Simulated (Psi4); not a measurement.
**PBE0/def2-SVPD run of C2H5O− (SMILES [CH2-]OC)**

What is the energy change on altering one bond length of C2H5O− at PBE0/def2-SVPD? 

The calculation is run with Psi4 1.11.

2 further runs of the same task are left out: 1 that didn't finish, 1 set aside as unsound or not needed.

### Step 1. The molecule

C2H5O− has 8 atoms, charge -1, and is taken as a singlet. SMILES: `[CH2-]OC`. The shape is that of a GFN2-xTB optimisation. This is one conformer, not always the lowest.

Bond lengths: C1–O2 1.534 Å, O2–C3 1.369 Å, C1–H4 1.136 Å, C1–H5 1.136 Å, C3–H6 1.109 Å, C3–H7 1.105 Å, C3–H8 1.110 Å. Angles: C1–O2–C3 109.9°, O2–C1–H4 101.9°, O2–C1–H5 101.9°, O2–C3–H6 112.8°, O2–C3–H7 108.7°, O2–C3–H8 112.9°, H4–C1–H5 102.4°, H6–C3–H7 107.8°, H6–C3–H8 106.5°, H7–C3–H8 107.8°.

### Step 2. A single-point energy at PBE0/def2-SVPD

Input file input.inp:

```
memory 1600 mb

molecule system {
  -1 1
  C     -1.059290     0.709970    -0.412560
  O      0.250020    -0.051170    -0.658390
  C      0.738580    -0.533880     0.525560
  H     -1.761400     0.212530    -1.154410
  H     -0.846530     1.708590    -0.911070
  H      0.949500     0.267150     1.262520
  H      1.684770    -1.069560     0.327350
  H      0.044350    -1.243620     1.021010
  symmetry c1
  no_reorient
  no_com
}

set puream true
set e_convergence 1e-09
set d_convergence 1e-08
set scf_type pk
set dft_radial_points 99
set dft_spherical_points 590

energy('pbe0/def2-SVPD')
```

Run with:

```
$ psi4 -i input.inp -o input.out -n 1
```

input.out:

```text
[...]
  Running in c1 symmetry.
[...]
  Nuclear repulsion =   75.015736718619692
[...]
  Multiplicity = 1
[...]
  Nalpha       = 13
  Nbeta        = 13
[...]
    Number of basis functions: 103
[...]
   @RKS iter   1:  -153.72623616204558   -3.21912e-01   7.25699e-03 ADIIS/DIIS
[...]
   @RKS iter  12:  -154.06090185011882   -6.30962e-12   2.81162e-09 DIIS
[...]
    Orbital Energies [Eh]
    ---------------------
    Doubly Occupied:
       1A    -18.993545     2A    -10.079483     3A     -9.995189
       4A     -0.810705     5A     -0.494798     6A     -0.390286
       7A     -0.264553     8A     -0.259955     9A     -0.220515
      10A     -0.152003    11A     -0.126354    12A     -0.041673
      13A      0.046405
[...]
  @RKS Final Energy:  -154.06090185011882
   => Energetics <=
    Nuclear Repulsion Energy =             75.0157367186196922
    One-Electron Energy =                -363.0969582458669720
    Two-Electron Energy =                 150.1194276550902487
    DFT Exchange-Correlation Energy =     -16.0991079779617685
    Empirical Dispersion Energy =           0.0000000000000000
    VV10 Nonlocal Energy =                  0.0000000000000000
    Total Energy =                       -154.0609018501188245
[...]
 Multipole Moments:
 ------------------------------------------------------------------------------------
     Multipole            Electronic (a.u.)      Nuclear  (a.u.)        Total (a.u.)
 ------------------------------------------------------------------------------------
 L = 1.  Multiply by 2.5417464519 to convert [e a0] to [Debye]
 Dipole X            :          0.9981801            0.2770150            1.2751951
 Dipole Y            :         -1.8239985            0.9869473           -0.8370512
 Dipole Z            :          8.0612689           -7.6415233            0.4197455
 Magnitude           :                                                    1.5820757
[...]
```

It took 31 s on 1 thread of Intel Xeon Platinum 8488C (Sapphire Rapids), shared host; peak memory 0.7 GiB.

### Step 3. The distorted shape: energy and forces at PBE0/def2-SVPD

Input file job.dat:

```
memory 1600 MB

molecule m {
  -1 1
  C     -0.955163     0.816424    -0.486872
  O      0.354147     0.055284    -0.732702
  C      0.842707    -0.427426     0.451248
  H     -1.657273     0.318984    -1.228722
  H     -0.742403     1.815044    -0.985382
  H      1.053627     0.373604     1.188208
  H      1.788897    -0.963106     0.253038
  H      0.044350    -1.243620     1.021010
  symmetry c1
}

set globals {
  basis def2-SVPD
  reference rks
  puream true
  e_convergence 1e-09
  d_convergence 1e-08
  scf_type pk
  dft_radial_points 99
  dft_spherical_points 590
}

E, wfn = gradient("pbe0", return_wfn=True)
oeprop(wfn, "QUADRUPOLE", "LOWDIN_CHARGES", "DIPOLE")
```

Run with:

```
$ psi4 -n 1 job.dat job.out
```

job.out, shortened:

```text
[...]
  Running in c1 symmetry.
[...]
  Nuclear repulsion =   74.435073925363014
[...]
  Multiplicity = 1
[...]
  Nalpha       = 13
  Nbeta        = 13
[...]
    Number of basis functions: 103
[...]
   @RKS iter   1:  -153.71445086896907   -3.64373e-01   7.22915e-03 DIIS/ADIIS
[...]
   @RKS iter  12:  -154.05038781858704   -6.56541e-12   4.86474e-09 DIIS
[...]
    Orbital Energies [Eh]
    ---------------------
    Doubly Occupied:
       1A    -19.000571     2A    -10.096505     3A     -9.997005
       4A     -0.815246     5A     -0.489687     6A     -0.387882
       7A     -0.266971     8A     -0.247888     9A     -0.223263
      10A     -0.150713    11A     -0.127462    12A     -0.045150
      13A      0.044713
[...]
  @RKS Final Energy:  -154.05038781858704
   => Energetics <=
    Nuclear Repulsion Energy =             74.4350739253630138
    One-Electron Energy =                -361.9003823344983743
    Two-Electron Energy =                 149.4740665887792375
    DFT Exchange-Correlation Energy =     -16.0591459982309566
    Empirical Dispersion Energy =           0.0000000000000000
    VV10 Nonlocal Energy =                  0.0000000000000000
    Total Energy =                       -154.0503878185870406
[...]
  -Total Gradient:
     Atom            X                  Y                   Z
    ------   -----------------  -----------------  -----------------
       1       -0.009782576284     0.002159129626     0.016158844094
       2        0.015855232486    -0.005421809422    -0.009790558007
       3        0.032265596778     0.032963473945    -0.017688598987
       4       -0.005712752289    -0.004695015370    -0.006447761479
       5        0.002521487192     0.008392530427    -0.004260482254
       6        0.003805521134     0.000356184206    -0.003041847940
       7       -0.001968026080     0.003977063290     0.000318670489
       8       -0.036983720163    -0.037732549479     0.024750462297
[...]
 Multipole Moments:
 ------------------------------------------------------------------------------------
     Multipole            Electronic (a.u.)      Nuclear  (a.u.)        Total (a.u.)
[...]
```

It took 37 s on 1 thread of Intel Xeon Platinum 8488C (Sapphire Rapids), shared host; peak memory 0.71 GiB.

### Step 4. Results

At PBE0/def2-SVPD:

```
                                                          quantity          value
                                         first shape: total energy  -154.06090 Eh
                                          first shape: HOMO energy        1.26 eV
                                          first shape: LUMO energy        4.99 eV
first shape: HOMO–LUMO gap (to an unbound level, set by the basis)        3.73 eV
                                     distorted shape: total energy  -154.05039 Eh
                                      distorted shape: HOMO energy        1.22 eV
                                      distorted shape: LUMO energy        4.94 eV
                         distorted shape: largest force on an atom     3.000 eV/Å
 energy change with the C3–H8 bond stretched from 1.110 to 1.276 Å       0.286 eV
```

What this shows: With the C3–H8 bond stretched from 1.110 to 1.276 Å the energy rises by 0.29 eV (27.6 kJ/mol). The first shape isn't relaxed at this level, so the change isn't measured from a minimum. The HOMO (first shape) lies at positive energy, 1.26 eV; only total energies tell whether the electron is bound. The HOMO (distorted shape) lies at positive energy, 1.22 eV; only total energies tell whether the electron is bound.
